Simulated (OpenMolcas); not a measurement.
# AlH3 (SMILES [AlH3]): a chain of runs

Aim: the energy (HF/pcseg-0), then the energy (CASSCF(2,2)/pcseg-0), then the energy (CASPT2(2,2)/pcseg-0), then a single-point energy (SC-NEVPT2(2,2)/pcseg-0), then the energy (MRCI(2,2)/pcseg-0) of AlH3. 

The calculation is run with OpenMolcas 26.06.

4 further runs of the same task are left out: 4 set aside as unsound or not needed.

### 1 Starting point

The species is AlH3 (4 atoms), meant as a singlet with charge 0. SMILES: `[AlH3]`. The Al1–H3 distance was set to 2.379 Å, away from the relaxed value. At this shape a bond of the SMILES string is far longer than usual.

Bond lengths: Al1–H2 1.586 Å, Al1–H4 1.586 Å. Angles: H2–Al1–H4 120.0°.

### 2 A single-point energy at HF/pcseg-0 (run 1)

step1.inp

```
>>> EXPORT MOLCAS_PRINT=2

&GATEWAY
  BasLib = $CurrDir
  Coord
  4
  angstrom
  Al       0.690918       0.393781      -0.060197
  H        1.310418       1.079481       1.228503
  H       -1.340800      -0.832000       0.105100
  H        1.426618       0.524281      -1.458997
  Basis = pcseg-0
  Group = NoSym

&SEWARD

&SCF
  PrOrbitals = 1 1
```

The basis set pcseg-0 is read from a file made from the Basis Set Exchange's data (not shown).

The run is started by

```
export MOLCAS_MEM=1860
pymolcas step1.inp > step1.log
```

The program printed (excerpt; [...] marks lines left out):

```text
--- Start Module: gateway ---
[...]
--- Stop Module: gateway /rc=_RC_ALL_IS_WELL_ ---
--- Start Module: seward ---
[...]
      Basis functions           19
--- Stop Module: seward /rc=_RC_ALL_IS_WELL_ ---
--- Start Module: scf ---
[...]
       Convergence after   8 Iterations
[...]
::    Total SCF energy                               -243.2348337989
[...]
      Total spin, S                                     0.0000000000
[...]
      Total electronic charge=   16.000000
      Total            charge=   -0.000000
[...]
      Dipole Moment (debye):
      Origin of the operator (angstrom)=    0.6682    0.3800   -0.0583
                   X=  1.3893E+00               Y=  8.4076E-01               Z= -1.1329E-01           Total=  1.6279E+00
      Quadrupole Moment (debye*angstrom):
[...]
--- Stop Module: scf /rc=_RC_ALL_IS_WELL_ ---
[...]
```

Run time: 1.6 s. Hardware: 1 thread of Arm Neoverse V1, shared host; peak memory 0.37 GiB.

### 3 The energy at CASSCF(2,2)/pcseg-0 (run 2)

step2.input

```
* AlH3 CASSCF
&GATEWAY
BASLIB
$CurrDir
COORD
4
angstrom
Al       0.690918       0.393781      -0.060197
H        1.310418       1.079481       1.228503
H       -1.340800      -0.832000       0.105100
H        1.426618       0.524281      -1.458997
BASIS
pcseg-0
GROUP
NoSym
&SEWARD
&RASSCF
FILEORB
$CurrDir/step1.ScfOrb
SPIN
1
NACTEL
2 0 0
INACTIVE
7
RAS2
2
ORBLISTING
Nothing
```

The basis set pcseg-0 is read from a file made from the Basis Set Exchange's data (not shown).

The run is started by

```
export MOLCAS_MEM=1860
pymolcas step2.input > step2.log
```

The program printed (excerpt; [...] marks lines left out):

```text
--- Start Module: gateway ---
[...]
--- Stop Module: gateway /rc=_RC_ALL_IS_WELL_ ---
--- Start Module: seward ---
[...]
      Basis functions           19
--- Stop Module: seward /rc=_RC_ALL_IS_WELL_ ---
--- Start Module: rasscf ---
[...]
      Number of active orbitals                  2
[...]
      Spin quantum number                      0.0
[...]
      Active orbitals                            2
[...]
      Number of CSFs                             3
[...]
      Number of root(s) required                 1
[...]
      Convergence after 51 iterations
[...]
      printout of CI-coefficients larger than  0.05 for root  1
      energy=    -243.250361
      conf/sym  11     Coeff  Weight
             1  20   0.99345 0.98694
             3  02  -0.11429 0.01306
      Natural orbitals and occupation numbers for root  1
      sym 1:   1.973874   0.026126
      ************************************************************************************************************************
      *                                                    Final results                                                     *
[...]
::    RASSCF root number  1 Total energy:   -243.25036089
[...]
      Total electronic charge=   16.000000
      Total            charge=   -0.000000
[...]
      Dipole Moment (debye):
      Origin of the operator (angstrom)=    0.6682    0.3800   -0.0583
                   X=  1.5091E+00               Y=  9.5161E-01               Z=  4.2674E-02           Total=  1.7846E+00
      Quadrupole Moment (debye*angstrom):
[...]
--- Stop Module: rasscf /rc=_RC_ALL_IS_WELL_ ---
[...]
```

It took 2.7 s on 1 thread of Arm Neoverse V1, shared host; peak memory 0.37 GiB.

### 4 The energy at CASPT2(2,2)/pcseg-0 (run 3)

step3.input

```
&GATEWAY
  BASLIB=$CurrDir
  COORD
  4
  angstrom
  Al       0.690918       0.393781      -0.060197
  H        1.310418       1.079481       1.228503
  H       -1.340800      -0.832000       0.105100
  H        1.426618       0.524281      -1.458997
  BASIS=pcseg-0
  GROUP=NoSym

&SEWARD

&RASSCF
  FILEORB=$CurrDir/step2.RasOrb
  SPIN=1
  NACTEL=2 0 0
  INACTIVE=7
  RAS2=2
  ORBLISTING=Nothing

&CASPT2
  IMAGINARY=0.1
  FROZEN=5
```

The basis set pcseg-0 is read from a file made from the Basis Set Exchange's data (not shown).

The run is started by

```
export MOLCAS_MEM=1860
pymolcas step3.input > step3.log
```

The program printed (excerpt; [...] marks lines left out):

```text
--- Start Module: gateway ---
[...]
--- Stop Module: gateway /rc=_RC_ALL_IS_WELL_ ---
[...]
      Basis functions           19
[...]
--- Start Module: rasscf ---
[...]
      Number of active orbitals                  2
[...]
      Spin quantum number                      0.0
[...]
      Active orbitals                            2
[...]
      Number of CSFs                             3
[...]
      Number of root(s) required                 1
[...]
      Convergence after  4 iterations
[...]
      printout of CI-coefficients larger than  0.05 for root  1
      energy=    -243.250361
      conf/sym  11     Coeff  Weight
             1  20   0.99345 0.98694
             3  02  -0.11429 0.01306
      Natural orbitals and occupation numbers for root  1
      sym 1:   1.973874   0.026126
      ************************************************************************************************************************
      *                                                    Final results                                                     *
[...]
::    RASSCF root number  1 Total energy:   -243.25036089
[...]
      Total electronic charge=   16.000000
      Total            charge=   -0.000000
[...]
      Dipole Moment (debye):
      Origin of the operator (angstrom)=    0.6682    0.3800   -0.0583
                   X=  1.5091E+00               Y=  9.5160E-01               Z=  4.2683E-02           Total=  1.7846E+00
      Quadrupole Moment (debye*angstrom):
[...]
--- Stop Module: rasscf /rc=_RC_ALL_IS_WELL_ ---
--- Start Module: caspt2 ---
[...]
 ###    WARNING: User changed nr of frozen orbitals.                         ###
 ###############################################################################
[...]
      E2 (Variational):          -0.0376980533
      Total energy:            -243.2880589469
[...]
      Reference weight:           0.97441
[...]
::    CASPT2 Root  1     Total energy:   -243.28805895
[...]
--- Stop Module: caspt2 /rc=_RC_ALL_IS_WELL_ ---
[...]
```

Wall time 1.7 s (1 thread of Arm Neoverse V1, shared host); peak memory 0.37 GiB.

### 5 A single-point energy at SC-NEVPT2(2,2)/pcseg-0 (run 4)

step4.inp

```
&GATEWAY
 BasLib=$CurrDir
 Coord
 4
 angstrom
 Al       0.690918       0.393781      -0.060197
 H        1.310418       1.079481       1.228503
 H       -1.340800      -0.832000       0.105100
 H        1.426618       0.524281      -1.458997
 Basis=pcseg-0
 Group=NoSym

&SEWARD

&RASSCF
 FileOrb=$CurrDir/step2.RasOrb
 Spin=1
 Nactel=2 0 0
 Inactive=7
 Ras2=2
 OrbListing=Nothing

&CASPT2
 SC-NEVPT2
 Frozen=5
```

The basis set pcseg-0 is read from a file made from the Basis Set Exchange's data (not shown).

The run is started by

```
export MOLCAS_MEM=1860
pymolcas step4.inp > step4.log
```

The program printed (excerpt; [...] marks lines left out):

```text
--- Start Module: gateway ---
[...]
--- Stop Module: gateway /rc=_RC_ALL_IS_WELL_ ---
[...]
      Basis functions           19
[...]
--- Start Module: rasscf ---
[...]
      Number of active orbitals                  2
[...]
      Spin quantum number                      0.0
[...]
      Active orbitals                            2
[...]
      Number of CSFs                             3
[...]
      Number of root(s) required                 1
[...]
      Convergence after  4 iterations
[...]
      printout of CI-coefficients larger than  0.05 for root  1
      energy=    -243.250361
      conf/sym  11     Coeff  Weight
             1  20   0.99345 0.98694
             3  02  -0.11429 0.01306
      Natural orbitals and occupation numbers for root  1
      sym 1:   1.973874   0.026126
      ************************************************************************************************************************
      *                                                    Final results                                                     *
[...]
::    RASSCF root number  1 Total energy:   -243.25036089
[...]
      Total electronic charge=   16.000000
      Total            charge=   -0.000000
[...]
      Dipole Moment (debye):
      Origin of the operator (angstrom)=    0.6682    0.3800   -0.0583
                   X=  1.5091E+00               Y=  9.5160E-01               Z=  4.2683E-02           Total=  1.7846E+00
      Quadrupole Moment (debye*angstrom):
[...]
--- Stop Module: rasscf /rc=_RC_ALL_IS_WELL_ ---
--- Start Module: caspt2 ---
[...]
 ###    WARNING: User changed nr of frozen orbitals.                         ###
 ###############################################################################
[...]
      E2 (Variational):          -0.0348625004
[...]
      E2 (Variational):          -0.0348478840
      Total energy:            -243.2852087777
[...]
      Reference weight:           0.97839
[...]
::    SC-NEVPT2 Root  1     Total energy:   -243.28520878
[...]
--- Stop Module: caspt2 /rc=_RC_ALL_IS_WELL_ ---
[...]
```

Wall time 1.7 s (1 thread of Arm Neoverse V1, shared host); peak memory 0.37 GiB.

### 6 The energy at MRCI(2,2)/pcseg-0 (run 5)

step5.input

```
&gateway
baslib=$CurrDir
coord
4
angstrom
Al       0.690918       0.393781      -0.060197
H        1.310418       1.079481       1.228503
H       -1.340800      -0.832000       0.105100
H        1.426618       0.524281      -1.458997
basis=pcseg-0
group=NoSym
&seward
&rasscf
fileorb=$CurrDir/step2.RasOrb
spin=1
nactel=2 0 0
inactive=7
ras2=2
orblisting=Nothing
&motra
lumorb
frozen=5
&guga
electrons=6
spin=1
inactive=2
active=2
ciall=1
&mrci
sdci
```

The basis set pcseg-0 is read from a file made from the Basis Set Exchange's data (not shown).

The run is started by

```
export MOLCAS_MEM=1860
pymolcas step5.input > step5.log
```

The program printed (excerpt; [...] marks lines left out):

```text
--- Start Module: gateway ---
[...]
--- Stop Module: gateway /rc=_RC_ALL_IS_WELL_ ---
[...]
      Basis functions           19
[...]
      Number of active orbitals                  2
[...]
      Spin quantum number                      0.0
[...]
      Active orbitals                            2
[...]
      Number of CSFs                             3
[...]
      Number of root(s) required                 1
[...]
      Convergence after  4 iterations
[...]
      printout of CI-coefficients larger than  0.05 for root  1
      energy=    -243.250361
      conf/sym  11     Coeff  Weight
             1  20   0.99345 0.98694
             3  02  -0.11429 0.01306
      Natural orbitals and occupation numbers for root  1
      sym 1:   1.973874   0.026126
      ************************************************************************************************************************
      *                                                    Final results                                                     *
[...]
::    RASSCF root number  1 Total energy:   -243.25036089
[...]
      Dipole Moment (debye):
      Origin of the operator (angstrom)=    0.6682    0.3800   -0.0583
                   X=  1.5091E+00               Y=  9.5160E-01               Z=  4.2683E-02           Total=  1.7846E+00
      Quadrupole Moment (debye*angstrom):
[...]
      *** WARNING: Default frozen orbitals is overwritten by user input.
      *** Default values:   2
[...]
--- Start Module: guga ---
[...]
--- Stop Module: guga /rc=_RC_ALL_IS_WELL_ ---
--- Start Module: mrci ---
[...]
       (But an ACPF correction will be computed)
       USE THE DEFAULT ACPF G-VALUE GFAC=  0.33333333333333331
[...]
                      CI ENERGY:  -243.30683281
[...]
                ACPF CORRECTION:    -0.00275840
[...]
      Total electronic charge=   16.000000
      Total            charge=    0.000000
[...]
     ACPF CORRECTION:     -0.00275840
[...]
  CI State   1     Total energy:   -243.30683281     QDav:     -0.00424119     QACPF:     -0.00275840
[...]
--- Stop Module: mrci /rc=_RC_ALL_IS_WELL_ ---
[...]
```

Run time: 1.8 s. Hardware: 1 thread of Arm Neoverse V1, shared host; peak memory 0.37 GiB.

### 7 What came out

```
                        quantity                                                                value
 run 1, HF/pcseg-0: total energy                                                        -243.23483 Eh
run 1, HF/pcseg-0: dipole moment                                                               1.63 D
  run 1, HF/pcseg-0: HOMO energy                                                             -9.73 eV
  run 1, HF/pcseg-0: LUMO energy                                                              0.44 eV
run 1, HF/pcseg-0: HOMO–LUMO gap                                                             10.17 eV
      run 2, CASSCF(2,2)/pcseg-0  no result (a known fault or a wrong state: its values are left out)
      run 3, CASPT2(2,2)/pcseg-0  no result (a known fault or a wrong state: its values are left out)
   run 4, SC-NEVPT2(2,2)/pcseg-0  no result (a known fault or a wrong state: its values are left out)
        run 5, MRCI(2,2)/pcseg-0  no result (a known fault or a wrong state: its values are left out)
```

In words: One bond (run 1, HF/pcseg-0) is far stretched, which a spin-restricted single reference describes badly; a broken-symmetry solution may lie lower. 4 of the 5 runs ended normally but are set aside, since settings or state are in doubt.
